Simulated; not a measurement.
# BClFH: molecular dynamics

Purpose: to follow the molecule's vibrations and see whether its bonds hold. The start is relaxed first. Runs: 250 steps of 0.5 fs at constant energy, with velocities drawn for 300 K; 250 steps of 0.5 fs at constant energy (fourth-order Milne integrator), with velocities drawn for 300 K. SMILES of the start: FBCl.

Method: RKS PBE/def2-mTZVP.

**1. Starting point**

Bond lengths: B1–H2 1.190 Å, B1–Cl3 1.860 Å, B1–F4 1.320 Å. Angles: H2–B1–Cl3 120.0°, H2–B1–F4 120.0°, Cl3–B1–F4 120.0°.

Coordinates:

```xyz
4

B     0.0000    0.0000    0.0000
H     0.0000    0.0000    1.1900
Cl    1.6108    0.0000   -0.9300
F    -1.1431    0.0000   -0.6600
```

**2. Preparing the start**

input.yaml

```yaml
crystal:
  periodic: [false, false, false]
  atoms:
    - { symbol: B, position_ang: [0.0, 0.0, 0.0] }
    - { symbol: H, position_ang: [0.0, 0.0, 1.19] }
    - { symbol: Cl, position_ang: [1.6108, 0.0, -0.93] }
    - { symbol: F, position_ang: [-1.1431, 0.0, -0.66] }
basis:
  gaussian: { orbitals: def2-mTZVP }
hamiltonian:
  xc: pbe
relax:
  f_tol: 0.02
  max_steps: 40
```

Run with:

```console
$ dft run input.yaml --threads 1 --pin off --max-ram 2048MiB --backend cpu --events-out ev --progress --plain --runs-dir out
```

Log, shortened:

```text
Warning: RAYON_NUM_THREADS=1 ignored (pool sized by the plan → 1); use --threads N
[...]
Functional definition: PBE
[...]
590 factors; their error is unknown
[...]
mean field -15927.15014946 eV, -585.3119721824 hartree, gradient 3.7e-5 eV, S^2 0.000000; 0 other end points of the search recorded, 0 dependent functions left out
[...]
reference -15927.15018228 eV, -585.3119733887 hartree; 16, 16 occupied and 47, 47 virtual orbitals, 590 factors
relax step   1: F+E_penalty+E_count = -15927.15014946 eV  Δ(F+E_penalty+E_count) = +0.000e0 eV  max|allowed force component| = 1.548e0 eV/Å  Δτ_max = 0.0000 Å  (26 SCF iters, accepted)
[...]
relax step   4: F+E_penalty+E_count = -15927.24661808 eV  Δ(F+E_penalty+E_count) = -2.589e-2 eV  max|allowed force component| = 1.462e-1 eV/Å  Δτ_max = 0.0267 Å  (30 SCF iters, accepted)
[...]
relax step   5: F+E_penalty+E_count = -15927.24729227 eV  Δ(F+E_penalty+E_count) = -6.742e-4 eV  max|allowed force component| = 1.643e-2 eV/Å  Δτ_max = 0.0064 Å  (31 SCF iters, accepted)
590 factors; their error is unknown
[...]
mean field -15927.24729227 eV, -585.3155421148 hartree, gradient 1.1e-5 eV, S^2 0.000000; 1 other end points of the search recorded, 0 dependent functions left out
[...]
reference -15927.24732487 eV, -585.3155433128 hartree; 16, 16 occupied and 47, 47 virtual orbitals, 590 factors
Total energy: -15927.24732487 eV, -585.3155433128 hartree
Atom 0 at     0.024473    -0.000000    -0.008149 Å, force    -0.005041    -0.000000     0.016434 eV/Å
Atom 1 at     0.020647     0.000000     1.185926 Å, force     0.002518     0.000000    -0.005461 eV/Å
Atom 2 at     1.541153     0.000000    -0.898023 Å, force     0.007398     0.000000    -0.004837 eV/Å
Atom 3 at    -1.118572     0.000000    -0.679754 Å, force    -0.004875     0.000000    -0.006136 eV/Å
Dipole moment:     0.014094    -0.000000     0.141442 e Å
```

Wall time 6.6 s (1 thread of Arm Neoverse V2, shared host); peak memory 0.12 GiB.

The steps of the relaxation:

```
step  energy from step 1 (eV)  largest force component (eV/Å)
   1                   0.0000                          1.5479
   2                  -0.0706                          0.9059
  3x                  -0.0460                          1.6498
   4                  -0.0965                          0.1462
   5                  -0.0971                          0.0164
```

Step 1 is the start. 1 step was tried and not accepted (marked x).

After: Bond lengths: B1–H2 1.194 Å, B1–Cl3 1.758 Å, B1–F4 1.326 Å. Angles: H2–B1–Cl3 120.6°, H2–B1–F4 120.3°, Cl3–B1–F4 119.2°.

**3. Run 1**

250 steps of 0.5 fs at constant energy, with velocities drawn for 300 K, from the relaxed start. H is given a mass of 2.014 u.

input.yaml

```yaml
crystal:
  periodic: [false, false, false]
  atoms:
    - { symbol: B, position_ang: [0.024473, 0.0, -0.008149] }
    - { symbol: H, position_ang: [0.020647, 0.0, 1.185926] }
    - { symbol: Cl, position_ang: [1.541153, 0.0, -0.898023] }
    - { symbol: F, position_ang: [-1.118572, 0.0, -0.679754] }
basis:
  gaussian: { orbitals: def2-mTZVP }
hamiltonian:
  xc: pbe
md:
  timestep: 0.5
  n_steps: 250
  ensemble: nve
  temperature: 300.0
  initial_velocities: maxwell_boltzmann
  seed: 915989
  masses: [{ species: H, mass: 2.014 }]
```

Run with:

```console
$ dft run input.yaml --threads 1 --pin off --max-ram 2048MiB --backend cpu --events-out ev --progress --plain --runs-dir out
```

Log, shortened:

```text
Warning: RAYON_NUM_THREADS=1 ignored (pool sized by the plan → 1); use --threads N
[...]
Functional definition: PBE
[...]
590 factors; their error is unknown
[...]
mean field -15927.24729329 eV, -585.3155421525 hartree, gradient 4.3e-5 eV, S^2 0.000000; 0 other end points of the search recorded, 0 dependent functions left out
[...]
reference -15927.24732586 eV, -585.3155433492 hartree; 16, 16 occupied and 47, 47 virtual orbitals, 590 factors
md step     0: t =     0.00 fs  T =   300.0 K  F+E_penalty+E_count = -15927.24729329 eV  E_kin = 0.077556 eV  conserved = -15927.16973729 eV  (26 SCF iters)
[...]
md step    19: t =     9.50 fs  T =    76.8 K  F+E_penalty+E_count = -15927.18951662 eV  E_kin = 0.019854 eV  conserved = -15927.16966214 eV  (30 SCF iters)
[...]
md step    38: t =    19.00 fs  T =   150.8 K  F+E_penalty+E_count = -15927.20864584 eV  E_kin = 0.038981 eV  conserved = -15927.16966505 eV  (30 SCF iters)
[...]
md step    57: t =    28.50 fs  T =   176.3 K  F+E_penalty+E_count = -15927.21525175 eV  E_kin = 0.045583 eV  conserved = -15927.16966827 eV  (30 SCF iters)
[...]
md step    74: t =    37.00 fs  T =   102.4 K  F+E_penalty+E_count = -15927.19613138 eV  E_kin = 0.026481 eV  conserved = -15927.16965001 eV  (30 SCF iters)
md step    75: t =    37.50 fs  T =   107.0 K  F+E_penalty+E_count = -15927.19731682 eV  E_kin = 0.027670 eV  conserved = -15927.16964682 eV  (31 SCF iters)
```

**4. The output, continued: dynamics from the start**

The log, continued, shortened:

```text
md step    76: t =    38.00 fs  T =   112.7 K  F+E_penalty+E_count = -15927.19878488 eV  E_kin = 0.029140 eV  conserved = -15927.16964520 eV  (31 SCF iters)
[...]
md step   100: t =    50.00 fs  T =   234.3 K  F+E_penalty+E_count = -15927.23028703 eV  E_kin = 0.060575 eV  conserved = -15927.16971187 eV  (30 SCF iters)
[...]
md step   124: t =    62.00 fs  T =    74.1 K  F+E_penalty+E_count = -15927.18881971 eV  E_kin = 0.019157 eV  conserved = -15927.16966227 eV  (31 SCF iters)
[...]
md step   148: t =    74.00 fs  T =   202.0 K  F+E_penalty+E_count = -15927.22186252 eV  E_kin = 0.052212 eV  conserved = -15927.16965073 eV  (30 SCF iters)
[...]
md step   170: t =    85.00 fs  T =    80.3 K  F+E_penalty+E_count = -15927.19042923 eV  E_kin = 0.020758 eV  conserved = -15927.16967141 eV  (22 SCF iters)
md step   171: t =    85.50 fs  T =    88.0 K  F+E_penalty+E_count = -15927.19243245 eV  E_kin = 0.022754 eV  conserved = -15927.16967821 eV  (22 SCF iters)
```

**5. More of the same log: dynamics from the start**

Output, continued, shortened:

```text
md step   172: t =    86.00 fs  T =    95.0 K  F+E_penalty+E_count = -15927.19425112 eV  E_kin = 0.024571 eV  conserved = -15927.16967967 eV  (23 SCF iters)
[...]
md step   191: t =    95.50 fs  T =   262.5 K  F+E_penalty+E_count = -15927.23757323 eV  E_kin = 0.067849 eV  conserved = -15927.16972386 eV  (30 SCF iters)
[...]
md step   210: t =   105.00 fs  T =    60.7 K  F+E_penalty+E_count = -15927.18534037 eV  E_kin = 0.015701 eV  conserved = -15927.16963951 eV  (22 SCF iters)
[...]
md step   229: t =   114.50 fs  T =   162.5 K  F+E_penalty+E_count = -15927.21166517 eV  E_kin = 0.042022 eV  conserved = -15927.16964343 eV  (30 SCF iters)
[...]
md step   248: t =   124.00 fs  T =   147.6 K  F+E_penalty+E_count = -15927.20776852 eV  E_kin = 0.038155 eV  conserved = -15927.16961333 eV  (31 SCF iters)
md step   249: t =   124.50 fs  T =   141.4 K  F+E_penalty+E_count = -15927.20618420 eV  E_kin = 0.036567 eV  conserved = -15927.16961679 eV  (30 SCF iters)
[...]
md step   250: t =   125.00 fs  T =   138.4 K  F+E_penalty+E_count = -15927.20540497 eV  E_kin = 0.035779 eV  conserved = -15927.16962618 eV  (25 SCF iters)
Total energy: -15927.20543760 eV, -585.3140039842 hartree
Atom 0 at     0.019085     0.012297    -0.011491 Å, force     0.706997    -0.223228     0.889048 eV/Å
Atom 1 at     0.122250    -0.022187     1.207857 Å, force    -0.478614     0.099019    -0.620249 eV/Å
Atom 2 at     1.530314    -0.001330    -0.894025 Å, force     0.302039     0.056743    -0.276881 eV/Å
Atom 3 at    -1.106053    -0.002164    -0.687638 Å, force    -0.530422     0.067465     0.008082 eV/Å
Dipole moment:    -0.010197     0.008210     0.138722 e Å
```

Wall time 3.9 min (1 thread of Arm Neoverse V2, shared host); peak memory 0.097 GiB.

**6. Frames and traces**

The trajectory, every 10 steps (energies from step 0):

```
time (fs)  T (K)  potential energy change (meV/atom)  total energy change (meV/atom)
      0.0    300                                 0.0                            0.00
      5.0    163                                 8.9                            0.03
     10.0     69                                15.0                            0.02
     15.0     79                                14.3                            0.02
     20.0    160                                 9.1                            0.02
     25.0    251                                 3.2                            0.00
     30.0    121                                11.6                            0.03
     35.0     91                                13.6                            0.02
     40.0    146                                 9.9                            0.02
     45.0    196                                 6.8                            0.02
     50.0    234                                 4.3                            0.01
     55.0    116                                11.9                            0.03
     60.0     73                                14.7                            0.02
     65.0    101                                12.9                            0.03
     70.0    202                                 6.3                            0.01
     75.0    215                                 5.5                            0.01
     80.0    122                                11.5                            0.02
     85.0     80                                14.2                            0.02
     90.0    153                                 9.5                            0.03
     95.0    267                                 2.1                            0.00
    100.0    177                                 8.0                            0.02
    105.0     61                                15.5                            0.02
    110.0     56                                15.8                            0.02
    115.0    173                                 8.2                            0.02
    120.0    259                                 2.6                            0.00
    125.0    138                                10.5                            0.03
```

time (fs), T (K) and a bar:
```
      0.0        300 ##############################
      5.5        149 ##############
     11.0         54 ####
     16.5        115 ##########
     21.5        183 #################
     27.0        229 ######################
     32.5         83 #######
     38.0        113 ##########
     43.5        197 ###################
     49.0        223 ######################
     54.5        133 ############
     60.0         73 ######
     65.0        101 #########
     70.5        200 ###################
     76.0        225 ######################
     81.5         69 #####
     87.0        107 #########
     92.5        229 ######################
     98.0        207 ####################
    103.5        114 ##########
    108.5         20 
    114.0        153 ##############
    119.5        266 ##########################
    125.0        138 #############
```

Maxima of the velocity power spectrum (cm⁻¹, relative height; resolution about 530 cm⁻¹): 730 (100), 1270 (17), 1930 (20).

(Continued in part 2 of 2.)
